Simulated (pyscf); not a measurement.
Optimised with ωB97X-D3(BJ)/def2-SVP in PySCF.

Task: Estimate by transition-state theory (the high-pressure limit) the rate constant of O=Ru(=O)(=O)=O + H₂S → O=Ru(=O)(=O)(OH)–SH (singlet surface; H–S broken, Ru–S, H–O formed) at 600 K, with ωB97M-D3(BJ)/def2-TZVP energies (ideal gas, 1 atm, RRHO with modes under 100 cm⁻¹ raised to 100, one conformer, R ln 2 for chiral ones without a mode under 150 cm⁻¹; no tunnelling).

Result: The electronic barrier is 32.5 kcal/mol and the thermal terms add +18.7, so ΔG‡ = 51.2 kcal/mol. With k_BT/h = 1.25e+13 s⁻¹ and RT = 1.192 kcal/mol, and a volume of 8.18e-20 cm³ per molecule at 1 atm, k = 2.2e-25 cm³ molecule⁻¹ s⁻¹. The product is born with the 18 kcal/mol of the reverse barrier and needs collisions to keep. Wigner's tunnelling factor for 1650i cm⁻¹ would be 1.65, likely too low at so high a frequency. A shift of 1 kcal/mol in the barrier changes k by a factor 2.3. On the product side the descent ends in a point that may be a rotor saddle (no frequency run), 2.7 kcal/mol over the lowest minimum found and 16.3 kcal/mol under the saddle at ωB97X-D3(BJ)/def2-TZVP. At ωB97X-D3(BJ)/def2-TZVP the barrier from the zero used here is 29.7 kcal/mol. This is the saddle that the search found; another between the same sides may lie lower. A restricted solution here is unstable towards spin polarisation, so biradical character is likely and single-reference numbers are less safe. Elements past Kr carry the def2 core potentials, without spin-orbit coupling.
